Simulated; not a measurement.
in.yaml

```yaml
crystal:
  periodic: [false, false, false]
  atoms:
    - {symbol: N, position_ang: [0.000000, 0.000000, 0.000000]}
    - {symbol: C, position_ang: [0.000000, 0.000000, 1.339482]}
basis:
  gaussian: {orbitals: 6-31G}
magnetization: {spin_polarized: false, initial_magnetization: 3}
correlation: {method: ccsdtq, electrons: outside_noble_gas}
```

```sh
$ dft run in.yaml --threads 1 --pin off --events-out ev --progress --plain --max-ram 2393MiB
```

(1) Roughly how long does this take on 1 thread of Arm Neoverse V1, shared host, and how much host memory?

```
404 factors; integrals over basis functions are off by at most 3.8e-8 eV
mean field evaluation 1: about -2501.9404 eV, gradient 1.0e1 eV
mean field evaluation 2: about -2501.9464 eV, gradient 1.0e1 eV
mean field evaluation 4: about -2502.5380 eV, gradient 4.4e0 eV
mean field evaluation 8: about -2502.7601 eV, gradient 6.9e-1 eV
mean field evaluation 16: about -2502.8703 eV, gradient 2.1e-4 eV
mean field evaluation 32: about -2501.9777 eV, gradient 1.0e1 eV
mean field evaluation 64: about -2502.8703 eV, gradient 6.1e-6 eV
mean field evaluation 96: about -2496.3781 eV, gradient 1.3e1 eV
mean field evaluation 128: about -2500.5887 eV, gradient 2.5e1 eV
mean field evaluation 160: about -2503.4618 eV, gradient 1.6e0 eV
...
mean field -2503.76418000 eV, -92.0116365026 hartree, gradient 2.1e-6 eV, S^2 3.750000; 12 other end points of the search recorded, 0 dependent functions left out
...
determinant -2503.76418000 eV, -92.0116365026 hartree, with singles and doubles -2508.32849788 eV, -92.1793720909 hartree
determinant -2503.61872437 eV, -92.0062911069 hartree, with singles and doubles -2506.86421102 eV, -92.1255605414 hartree
determinant -2502.87034737 eV, -91.9787887595 hartree, with singles and doubles -2507.13666552 eV, -92.1355730596 hartree
2 core orbitals not correlated: weight in the atoms' cores, before any rotation towards them, 1.000 or more for the frozen orbitals, at most 0.000 for the correlated occupied ones
reference -2503.76418000 eV, -92.0116365026 hartree; 6, 3 occupied and 10, 13 virtual orbitals, 404 factors
second order -3.77520544 eV of doubles, -0.05075076 eV of singles
...
cycle  25  -5.32305500 eV  change   -2.3e-5 eV  update   1.1e-5
cycle  26  -5.32306311 eV  change   -8.1e-6 eV  update   7.6e-6
cycle  27  -5.32306920 eV  change   -6.1e-6 eV  update   5.6e-6
cycle  28  -5.32307155 eV  change   -2.4e-6 eV  update   3.4e-6
cycle  29  -5.32307087 eV  change    6.8e-7 eV  update   1.6e-6
cycle  30  -5.32307010 eV  change    7.7e-7 eV  update   7.7e-7
cycle  31  -5.32307175 eV  change   -1.6e-6 eV  update   4.9e-7
cycle  32  -5.32307220 eV  change   -4.5e-7 eV  update   2.8e-7
cycle  33  -5.32307196 eV  change    2.4e-7 eV  update   2.5e-7
cycle  34  -5.32307208 eV  change   -1.1e-7 eV  update   1.1e-7
WARN: these amplitudes may be one of several solutions (largest doubles amplitude 0.97, level shift 0.00 eV)
Total energy: -2509.08725207 eV, -92.2072557933 hartree
```

For the same geometry and basis full CI lies 2.5 meV lower. By full CI's occupations no single determinant describes the state well. The program flagged this run's energy as in doubt. The determinant fills πx and πy unequally, so it is a mixture of Σ and Δ.

Results:

(1) 38 s wall and 0.29 GiB.
